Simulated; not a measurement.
## Molecular dynamics of CH4BCl

input.yaml

```yaml
crystal:
  periodic: [false, false, false]
  atoms:
    - { symbol: B, position_ang: [-0.345496, 0.103233, 0.542278] }
    - { symbol: H, position_ang: [0.741096, 0.308716, 1.140915] }
    - { symbol: C, position_ang: [1.727207, 0.015425, 0.065777] }
    - { symbol: H, position_ang: [1.764673, -1.039913, -0.262596] }
    - { symbol: H, position_ang: [1.734822, 0.727966, -0.77952] }
    - { symbol: H, position_ang: [2.531628, 0.238897, 0.794765] }
    - { symbol: Cl, position_ang: [-0.983234, -0.354423, -1.001719] }
basis:
  gaussian: { orbitals: def2-SVP }
hamiltonian:
  xc: pbe
  dispersion: d4
md:
  timestep: 0.5
  n_steps: 200
  ensemble: nve
  temperature: 100.0
  initial_velocities: maxwell_boltzmann
  seed: 8744
```

Command:

```bash
$ dft run input.yaml --threads 1 --pin off --max-ram 2048MiB --backend cpu --events-out ev --progress --plain --runs-dir out
```

It starts at the highest image of a converged band. Of that band: Neighbouring images differ by up to 2.1 eV, so the band resolves the path poorly. A vibrational analysis at the climbing image gives one clearly imaginary mode, 1201i cm⁻¹: a first-order saddle point.

Output, in part (step lines, the closing report, with atoms numbered from 0):

```
md step     0: t =     0.00 fs  T =   100.0 K  F+E_penalty+E_count = -14284.93467255 eV  E_kin = 0.064630 eV  conserved = -14284.87004255 eV  (27 SCF iters)
md step     1: t =     0.50 fs  T =    97.9 K  F+E_penalty+E_count = -14284.93326795 eV  E_kin = 0.063264 eV  conserved = -14284.87000431 eV  (31 SCF iters)
md step     2: t =     1.00 fs  T =    92.6 K  F+E_penalty+E_count = -14284.92976932 eV  E_kin = 0.059856 eV  conserved = -14284.86991373 eV  (30 SCF iters)
md step     3: t =     1.50 fs  T =    86.3 K  F+E_penalty+E_count = -14284.92557984 eV  E_kin = 0.055780 eV  conserved = -14284.86979989 eV  (31 SCF iters)
md step     4: t =     2.00 fs  T =    81.7 K  F+E_penalty+E_count = -14284.92247479 eV  E_kin = 0.052778 eV  conserved = -14284.86969688 eV  (29 SCF iters)
md step     5: t =     2.50 fs  T =    81.1 K  F+E_penalty+E_count = -14284.92206971 eV  E_kin = 0.052436 eV  conserved = -14284.86963356 eV  (31 SCF iters)
md step     6: t =     3.00 fs  T =    86.2 K  F+E_penalty+E_count = -14284.92536791 eV  E_kin = 0.055742 eV  conserved = -14284.86962592 eV  (32 SCF iters)
md step     7: t =     3.50 fs  T =    97.2 K  F+E_penalty+E_count = -14284.93251040 eV  E_kin = 0.062837 eV  conserved = -14284.86967295 eV  (32 SCF iters)
[... lines left out ...]
Total energy: -14285.94124861 eV, -524.9986575275 hartree
Atom 0 at    -2.676282    -0.129871     0.001862 Å, force    -0.286071     0.025379     0.130391 eV/Å
Atom 1 at     4.007441     0.392979     0.750034 Å, force    -0.094143    -0.036131    -0.033728 eV/Å
Atom 2 at     3.576401    -0.014296    -0.186887 Å, force     0.741672    -0.234064    -1.065072 eV/Å
Atom 3 at     3.063856    -0.993547     0.026250 Å, force     0.396861     0.461298    -0.172052 eV/Å
Atom 4 at     2.813532     0.706880    -0.591999 Å, force     0.475488    -0.340766     0.129807 eV/Å
Atom 5 at     4.460753    -0.153839    -0.951738 Å, force    -1.547444     0.147076     1.139442 eV/Å
Atom 6 at    -1.114371    -0.265219    -0.704090 Å, force     0.313637    -0.022792    -0.128787 eV/Å
Dipole moment:     0.363629    -0.028921    -0.154894 e Å
```

The steps, from the saved trajectory:

```
time (fs)  T (K)  potential energy less start (eV)  conserved less start (meV/atom)
      0.0    100                             0.000                             0.00
      3.0     86                             0.009                             0.06
      6.0    187                            -0.056                             0.02
      9.0    328                            -0.147                            -0.02
     12.0    411                            -0.200                             0.09
     15.0    832                            -0.474                            -0.10
     18.0   1017                            -0.593                             0.03
     21.0   1265                            -0.753                            -0.02
     24.0   1426                            -0.858                            -0.12
     27.0   1481                            -0.893                            -0.09
     30.0   1489                            -0.897                             0.03
     33.0   1563                            -0.946                            -0.01
     36.0   1622                            -0.984                            -0.05
     39.0   1712                            -1.043                            -0.18
     42.0   1636                            -0.992                             0.04
     45.0   1764                            -1.076                            -0.09
     48.0   1681                            -1.021                             0.11
     51.0   1757                            -1.072                            -0.10
     54.0   1637                            -0.993                             0.04
     57.0   1753                            -1.069                            -0.14
     60.0   1736                            -1.058                            -0.07
     63.0   1707                            -1.039                            -0.02
     66.0   1648                            -1.000                             0.01
     69.0   1628                            -0.987                            -0.02
     72.0   1655                            -1.006                            -0.11
     75.0   1605                            -0.973                            -0.03
     78.0   1620                            -0.983                            -0.06
     81.0   1629                            -0.988                             0.01
     84.0   1667                            -1.012                             0.00
     87.0   1691                            -1.028                            -0.04
     90.0   1677                            -1.019                            -0.04
     93.0   1692                            -1.030                            -0.13
     96.0   1635                            -0.992                            -0.01
     99.0   1672                            -1.016                            -0.04
```

All steps were run. The conserved energy stayed within 0.2 meV per atom of its start (net change -0.034 meV per atom), so the integration is sound. The system heated up, since it started high on the potential surface and ran downhill. A run of 0.1 ps of so small a system gives no equilibrium averages. The orbitals stay closed-shell, which can raise the energy where a bond breaks towards radicals; this wasn't checked here.

The step under study would form H2–C3 and break B1–H2, B1–C3. These pairs go: H2–C3 1.49 → 1.11 Å, B1–H2 1.26 → 6.75 Å, B1–C3 2.13 → 6.26 Å. In the last frame they stand as after the step (other bonds may differ from the relaxed reactants and products). It ends as BCl + CH4. Pairs count as bonded within 1.25 times the sum of covalent radii (0.12 Å more for H–H).

Last frame:

```xyz
7
Properties=species:S:1:pos:R:3
B -2.676 -0.130 0.002
H 4.007 0.393 0.750
C 3.576 -0.014 -0.187
H 3.064 -0.994 0.026
H 2.813 0.707 -0.592
H 4.461 -0.154 -0.952
Cl -1.114 -0.265 -0.704
```

Time of the run: 87 s on 1 thread of AMD EPYC 9R45 96-Core Processor (Zen 5), with other jobs on the host, peak memory 0.12 GiB.
